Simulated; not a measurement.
Reaction (substitution at a C–C bond): `C=CCCF` + `O=CO` → `C=COC=O` + `CCF`

Program: an electronic-structure code. Geometries: PBE0-D4/def2-TZVP. ΔE: electronic, gas phase. CBS: MP2 limit from def2 TZ/QZ plus the TZ coupled-cluster correction, frozen cores. This one scheme is used for every species. DFT in def2-TZVPP. One conformer a species, not always the lowest.

| level | ΔE (kJ/mol) |
| --- | --- |
| ωB97X-V | 41.0 |
| BLYP | 32.9 |

(1) What does CCSD(T)/CBS give? (Estimate.)

(2) What do rigid-rotor, harmonic-oscillator terms from PBE0-D4/def2-TZVP frequencies (298.15 K, 1 bar) make of the CCSD(T)/CBS value? (Estimate.)

Largest T1 diagnostic among the species: 0.016.

Results:

(1) The calculation gave: +45.9 kJ/mol. The listed levels differ from it by -4.9, -13.0 kJ/mol.

(2) Computed: ΔZPE = -2.0 kJ/mol, ΔH = +44.0 kJ/mol, ΔS = 1 J/(mol·K), ΔG = +43.7 kJ/mol.

From PBE to PBE0 (25 % exact exchange), in def2-TZVPP and without D4, ΔE moves by +3.9 kJ/mol. In def2-TZVPP, CCSD(T) changes the Hartree–Fock value by +3.1 kJ/mol (the triples alone add −1.2 kJ/mol) and MP2 changes it by +6.6 kJ/mol. Leaving LDA and LC-ωPBE aside and taking each functional with its dispersion term where it has one, the values, not all of them listed here, spread over 12.1 kJ/mol, from BLYP-D4 to PBE-QIDH.

CCSD(T)/CBS has its own doubt, a few kJ/mol and more with outer-core shells, so smaller differences from it don't rank the levels.

Wall-clock times of runs on species here (5 to 12 atoms): BLYP-D4/def2-TZVPP single point (4 runs), 1.2 to 2.5 s each; PBE0-D4/def2-TZVP vibrational analysis (4 runs), 30 s to 2.3 min each. They ran on 2 to 4 threads of AMD EPYC or Arm Neoverse V1 (where recorded). Some hosts were shared, so the times are rough. The program was a development build.
